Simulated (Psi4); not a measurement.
# A workflow on H3NO (hydroxylamine), part 2 of 2

Psi4 1.11.

**3. The harmonic vibrations at PBEh-3c/def2-mSVP (density fitting) (run 2)**

Contents of h3no.sdf:

```

     RDKit          3D

  5  4  0  0  0  0  0  0  0  0999 V2000
   -0.1660   -0.3540   -0.3156 N   0  0  0  0  0  0  0  0  0  0  0  0
    0.3616    0.6625    0.5048 O   0  0  0  0  0  0  0  0  0  0  0  0
   -0.1681   -1.1866    0.2635 H   0  0  0  0  0  0  0  0  0  0  0  0
   -1.1400   -0.1055   -0.4499 H   0  0  0  0  0  0  0  0  0  0  0  0
    1.0959    0.9983   -0.0127 H   0  0  0  0  0  0  0  0  0  0  0  0
  2  1  1  0
  3  1  1  0
  4  1  1  0
  5  2  1  0
M  END
$$$$
```

Contents of run.py:

```python
import psi4
from rdkit import Chem

psi4.set_memory('1600 MB')
psi4.set_num_threads(1)
psi4.set_output_file('psi4.out', False)

rd = Chem.SDMolSupplier('h3no.sdf', removeHs=False, sanitize=False)[0]
xyz = rd.GetConformer().GetPositions()
atoms = '\n'.join(f'{a.GetSymbol()} {x:.4f} {y:.4f} {z:.4f}' for a, (x, y, z) in zip(rd.GetAtoms(), xyz))
molecule = psi4.geometry('0 1\n' + atoms + '\nsymmetry c1')

psi4.set_options({
    't': 298.15,
    'rotational_symmetry_number': 1,
})

E = psi4.frequencies('PBEH-3C', molecule=molecule)
print(f'total energy {E:.8f} hartree = {E * 27.211386:.5f} eV')
for k in ('ZPVE', 'ENTHALPY', 'GIBBS FREE ENERGY'):
    print(f'{k}: {psi4.variable(k):.8f} Eh')
```

Started as:

```console
$ python run.py
```

psi4.out, cut to the lines that bear on the results:

```text
[...]
  Running in c1 symmetry.
[...]
  Nuclear repulsion =   39.843001802497881
[...]
  Multiplicity = 1
[...]
  Nalpha       = 9
  Nbeta        = 9
[...]
    Number of basis functions: 36
[...]
   @DF-RKS iter   1:  -131.34132762368398   -3.46077e-01   1.26169e-02 DIIS/ADIIS
[...]
   @DF-RKS iter  10:  -131.42714971264070   -3.41061e-13   3.87028e-09 DIIS
[...]
  @DF-RKS Final Energy:  -131.42714971264070
   => Energetics <=
    Nuclear Repulsion Energy =             39.8408081856913157
    One-Electron Energy =                -258.7877318030273273
    Two-Electron Energy =                  97.2007249500893806
    DFT Exchange-Correlation Energy =      -9.6921403712598515
    Empirical Dispersion Energy =           0.0111893258657826
    VV10 Nonlocal Energy =                  0.0000000000000000
    Total Energy =                       -131.4271497126406985
[...]
  -Total Gradient:
     Atom            X                  Y                   Z
    ------   -----------------  -----------------  -----------------
       1        0.000233354122     0.000130982681    -0.000001754224
       2       -0.001112310048    -0.000515874471     0.000621598328
       3       -0.000149022814    -0.000112571973     0.000008413418
       4        0.000268162962     0.000121827664     0.000152871451
       5        0.000759543495     0.000378406872    -0.000783872585
[...]
  ==> Harmonic Vibrational Analysis <==
[...]
  Freq [cm^-1]                 453.2390           1047.9951           1187.7987
[...]
  IR activ [km/mol]            200.9947            18.3700             159.6256
[...]
  Freq [cm^-1]                1385.6362           1466.2964           1756.3428
[...]
  IR activ [km/mol]             0.0565             31.9768             18.9980
[...]
  Freq [cm^-1]                3530.8530           3627.7811           3929.3879
[...]
  IR activ [km/mol]             1.5879              0.0015             44.9842
[...]
  Total E_0, Enthalpy at 0 [K]                                                         -131.38526662 [Eh]
[...]
  Total H, Enthalpy at  298.15 [K]                                                     -131.38116543 [Eh]
[...]
  Total G, Gibbs energy at  298.15 [K]                                                 -131.40766062 [Eh]
[...]
```

Standard output:

```text
Warning: used thermodynamics relations inappropriate for low-frequency modes: ['453.2390']
total energy -131.42715148 hartree = -3576.31495 eV
ZPVE: 0.04188486 Eh
ENTHALPY: -131.38116543 Eh
GIBBS FREE ENERGY: -131.40766062 Eh
```

Run time: 42 s. Hardware: 1 thread of Intel Xeon 6975P-C (Granite Rapids), shared host; peak memory 0.37 GiB.

**4. The energy at CCSD(T)/cc-pVTZ (run 3)**

Contents of h3no.xyz:

```xyz
5
H3NO
N     -0.165966    -0.354030    -0.315613
O      0.361618     0.662507     0.504764
H     -0.168060    -1.186639     0.263483
H     -1.139997    -0.105526    -0.449874
H      1.095871     0.998285    -0.012698
```

Contents of run.py:

```python
import psi4

psi4.set_memory(1600000000)
psi4.set_num_threads(1)
psi4.set_output_file('psi4.out', False)

with open('h3no.xyz') as f:
    atoms = ''.join(f.readlines()[2:])
mol = psi4.geometry('0 1\n' + atoms + '')

psi4.set_options({
    'basis': 'cc-pVTZ',
    'scf_type': 'pk',
    'freeze_core': True,
})

e, wfn = psi4.energy("ccsd(t)", return_wfn=True)
print('E =', round(e, 9))
for k, v in sorted(psi4.core.scalar_variables().items()):
    print(f'{k:45s} {v:18.10f}')
```

Started as:

```console
$ python run.py
```

psi4.out, cut to the lines that bear on the results:

```text
[...]
  Running in c1 symmetry.
[...]
  Nuclear repulsion =   39.843076126057021
[...]
  Multiplicity = 1
[...]
  Nalpha       = 9
  Nbeta        = 9
[...]
    Number of basis functions: 102
[...]
   @RHF iter   1:  -130.98104948128213   -6.13702e-01   3.57900e-03 DIIS/ADIIS
[...]
   @RHF iter  11:  -131.04259287282088   -3.80851e-12   2.86348e-09 DIIS
[...]
    Orbital Energies [Eh]
    ---------------------
    Doubly Occupied:
       1A    -20.579234     2A    -15.597809     3A     -1.402635
       4A     -1.074742     5A     -0.689633     6A     -0.677291
       7A     -0.622797     8A     -0.477430     9A     -0.421039
[...]
  @RHF Final Energy:  -131.04259287282088
   => Energetics <=
    Nuclear Repulsion Energy =             39.8430761260570208
    One-Electron Energy =                -258.6861170810983594
    Two-Electron Energy =                  87.8004480822204840
    Total Energy =                       -131.0425928728208760
[...]
 Multipole Moments:
 ------------------------------------------------------------------------------------
     Multipole            Electronic (a.u.)      Nuclear  (a.u.)        Total (a.u.)
 ------------------------------------------------------------------------------------
 L = 1.  Multiply by 2.5417464519 to convert [e a0] to [Debye]
 Dipole X            :          0.3548851           -0.4733584           -0.1184733
 Dipole Y            :          0.5398629           -0.7266626           -0.1867997
 Dipole Z            :          0.3392965           -0.4776244           -0.1383280
 Magnitude           :                                                    0.2608921
[...]
      * MP2 total energy                      = -131.507584679922616
[...]
      * CCSD total energy                     = -131.520662946520815
[...]
      * CCSD(T) total energy                  = -131.537361269446933
```

Standard output:

```text
E = -131.537361269
(T) CORRECTION ENERGY                              -0.0166983229
CC D1 DIAGNOSTIC                                    0.0179181018
CC D2 DIAGNOSTIC                                    0.1505437659
CC NEW D1 DIAGNOSTIC                                0.0179181018
CC T1 DIAGNOSTIC                                    0.0083461690
CCSD CORRELATION ENERGY                            -0.4780700737
CCSD DOUBLES ENERGY                                -0.4780700737
CCSD ITERATIONS                                    13.0000000000
CCSD OPPOSITE-SPIN CORRELATION ENERGY              -0.3778847364
CCSD SAME-SPIN CORRELATION ENERGY                  -0.1001853373
CCSD SINGLES ENERGY                                 0.0000000000
CCSD TOTAL ENERGY                                -131.5206629465
CCSD(T) CORRELATION ENERGY                         -0.4947683966
CCSD(T) TOTAL ENERGY                             -131.5373612694
CURRENT CORRELATION ENERGY                         -0.4947683966
CURRENT ENERGY                                   -131.5373612694
CURRENT REFERENCE ENERGY                         -131.0425928728
DD SOLVATION ENERGY                                 0.0000000000
HF KINETIC ENERGY                                 130.9135974545
HF POTENTIAL ENERGY                              -261.9561903273
HF TOTAL ENERGY                                  -131.0425928728
HF VIRIAL RATIO                                     2.0009853477
MP2 CORRELATION ENERGY                             -0.4649918071
MP2 DOUBLES ENERGY                                 -0.4649918071
MP2 OPPOSITE-SPIN CORRELATION ENERGY               -0.3526248656
MP2 SAME-SPIN CORRELATION ENERGY                   -0.1123669415
MP2 SINGLES ENERGY                                 -0.0000000000
MP2 TOTAL ENERGY                                 -131.5075846799
NUCLEAR REPULSION ENERGY                           39.8430761261
ONE-ELECTRON ENERGY                              -258.6861170811
PCM POLARIZATION ENERGY                             0.0000000000
PE ENERGY                                           0.0000000000
SCF ITERATION ENERGY                             -131.0425928728
SCF ITERATIONS                                     11.0000000000
SCF TOTAL ENERGY                                 -131.0425928728
TWO-ELECTRON ENERGY                                87.8004480822
```

Run time: 22 s. Hardware: 1 thread of Intel Xeon 6975P-C (Granite Rapids), shared host; peak memory 1.3 GiB.

**5. Results**

The summary covers parts 1 to 2.

| quantity | value |
| --- | --- |
| run 1, PBEh-3c/def2-mSVP: total energy at the end | -131.42715 Eh |
| run 1, PBEh-3c/def2-mSVP: dipole moment | 0.61 D |
| run 1, PBEh-3c/def2-mSVP: HOMO energy | -8.21 eV |
| run 1, PBEh-3c/def2-mSVP: LUMO energy | 3.97 eV |
| run 1, PBEh-3c/def2-mSVP: HOMO–LUMO gap | 12.18 eV |
| run 2, PBEh-3c/def2-mSVP: lowest harmonic wavenumber | 453 cm⁻¹ |
| run 2, PBEh-3c/def2-mSVP: highest harmonic wavenumber | 3929 cm⁻¹ |
| run 2, PBEh-3c/def2-mSVP: zero-point energy | 110.0 kJ/mol |
| run 2, PBEh-3c/def2-mSVP: ideal-gas entropy at 298.15 K (symmetry number 1 as used) | 55.8 cal/(mol K) |
| run 3, CCSD(T)/cc-pVTZ: total energy | -131.53736 Eh |
| run 3, CCSD(T)/cc-pVTZ: HOMO energy (Hartree–Fock orbitals) | -11.46 eV |
| run 3, CCSD(T)/cc-pVTZ: LUMO energy (Hartree–Fock orbitals) | 4.01 eV |
| run 3, CCSD(T)/cc-pVTZ: HOMO–LUMO gap (Hartree–Fock orbitals) | 15.47 eV |
| run 3, CCSD(T)/cc-pVTZ: correlation energy (2 core orbitals frozen) | -494.8 mEh |
| run 3, CCSD(T)/cc-pVTZ: (T) correction | -16.70 mEh |
| run 3, CCSD(T)/cc-pVTZ: T1 diagnostic | 0.008 |

In words: The optimisation (run 1, PBEh-3c/def2-mSVP) took 5 steps and changed the energy by -0.023 eV. All 9 modes (run 2, PBEh-3c/def2-mSVP) are real, so the shape is a minimum at this level. The triples (run 3, CCSD(T)/cc-pVTZ) make up 3.4 % of the correlation energy.
